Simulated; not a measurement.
The input, for the program:

```yaml
crystal:
  periodic: [false, false, false]
  atoms:
    - {symbol: Ge, position_ang: [0.000000, 0.000000, 1.545900]}
    - {symbol: O, position_ang: [0.000000, 0.000000, -0.127100]}
    - {symbol: O, position_ang: [0.000000, 0.000000, -1.418800]}
basis:
  gaussian: {orbitals: STO-3G}
magnetization: {spin_polarized: false, initial_magnetization: 2}
correlation: {method: ccsd, electrons: valence}
```

```sh
$ dft run in.yaml --threads 1 --pin off --events-out ev --progress --plain --max-ram 2393MiB
```

Output:

```
323 factors; integrals over basis functions are off by at most 3.7e-5 eV
mean field evaluation 1: about -59844.5270 eV, gradient 1.3e1 eV
mean field evaluation 2: about -59844.6499 eV, gradient 1.3e1 eV
mean field evaluation 4: about -59845.9378 eV, gradient 3.0e0 eV
mean field evaluation 8: about -59846.0702 eV, gradient 2.6e-1 eV
mean field evaluation 16: about -59846.1428 eV, gradient 4.8e-1 eV
mean field evaluation 32: about -59846.0709 eV, gradient 3.6e-2 eV
mean field evaluation 64: about -59846.0710 eV, gradient 1.5e-6 eV
mean field evaluation 96: about -59846.0710 eV, gradient 2.7e-4 eV
mean field evaluation 128: about -59840.0383 eV, gradient 3.4e-2 eV
mean field evaluation 160: about -59846.2298 eV, gradient 5.3e-2 eV
mean field evaluation 192: about -59846.1902 eV, gradient 2.5e0 eV
mean field evaluation 224: about -59846.0742 eV, gradient 1.8e-1 eV
mean field evaluation 256: about -59840.0383 eV, gradient 2.0e-3 eV
mean field evaluation 288: about -59838.3343 eV, gradient 1.0e-1 eV
mean field evaluation 320: about -59838.2657 eV, gradient 1.2e1 eV
mean field evaluation 352: about -59846.2282 eV, gradient 6.6e-2 eV
mean field evaluation 384: about -59839.8175 eV, gradient 1.7e0 eV
mean field evaluation 416: about -59845.4793 eV, gradient 1.4e1 eV
mean field evaluation 448: about -59846.2283 eV, gradient 5.1e-4 eV
mean field evaluation 480: about -59838.3206 eV, gradient 3.9e-4 eV
mean field evaluation 512: about -59846.2283 eV, gradient 5.1e-4 eV
mean field -59846.22827938 eV, -2199.3083240367 hartree, gradient 2.4e-6 eV, S^2 2.000000; 15 other end points of the search recorded, 0 dependent functions left out
mean field evaluation 544: about -59846.2444 eV, gradient 4.1e-1 eV
mean field evaluation 576: about -59846.1891 eV, gradient 3.4e-1 eV
determinant -59846.22827938 eV, -2199.3083240367 hartree, with singles and doubles -59849.14649582 eV, -2199.4155665129 hartree
determinant -59846.07095660 eV, -2199.3025425311 hartree, with singles and doubles -59848.87177530 eV, -2199.4054707199 hartree
determinant -59840.03828036 eV, -2199.0808457686 hartree, with singles and doubles -59845.19753019 eV, -2199.2704447026 hartree
determinant -59846.22827938 eV, -2199.3083240367 hartree, with singles and doubles -59849.16353453 eV, -2199.4161926740 hartree
determinant -59846.07095660 eV, -2199.3025425311 hartree, with singles and doubles -59848.87988994 eV, -2199.4057689276 hartree
11 core orbitals not correlated: weight in the atoms' cores, before any rotation towards them, 1.000 or more for the frozen orbitals, at most 0.000 for the correlated occupied ones
reference -59846.22827938 eV, -2199.3083240367 hartree; 14, 12 occupied and 3, 5 virtual orbitals, 323 factors
second order -2.23968726 eV of doubles, -0.01934843 eV of singles
cycle   1  -2.93525713 eV  change   -2.0e-6 eV  update   2.7e-6
WARN: the results are in doubt because among natural orbitals full CI differs from the method by -0.117 eV
Total energy: -59849.16353651 eV, -2199.4161927467 hartree
In doubt: among natural orbitals full CI differs from the method by -0.117 eV
```

Ran on 1 thread of Arm Neoverse V2, shared host: 3.1 s wall, 0.19 GiB peak host memory.
